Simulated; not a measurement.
Input:

Input:
```yaml
crystal:
  periodic: [false, false, false]
  atoms:
    - {symbol: N, position_ang: [0.00159167, 0.00124015, 1.33862038]}
    - {symbol: C, position_ang: [-0.00164628, -0.00128270, -1.38454824]}
    - {symbol: C, position_ang: [0.00454094, 1.14182373, 0.65581616]}
    - {symbol: C, position_ang: [-0.00297884, -1.14060661, 0.65793964]}
    - {symbol: C, position_ang: [-0.00486242, -1.20833868, -0.74203708]}
    - {symbol: C, position_ang: [0.00309513, 1.20696169, -0.74428417]}
    - {symbol: H, position_ang: [0.00825189, 2.05866771, 1.23698913]}
    - {symbol: H, position_ang: [-0.00530568, -2.05637217, 1.24081758]}
    - {symbol: H, position_ang: [-0.00861285, -2.16324948, -1.25072209]}
    - {symbol: H, position_ang: [0.00563376, 2.16092832, -1.25474511]}
basis:
  gaussian:
    orbitals: def2-TZVPD
hamiltonian:
  xc: {name: PBE}
magnetization: {spin_polarized: true, initial_magnetization: 1}
output: {forces: true}
```

Problem. Which total energy does the run end on?

Solution. -247.37847 Eh (PBE/def2-TZVPD). The basis has 258 functions.

It need not be the lowest isomer of its formula.
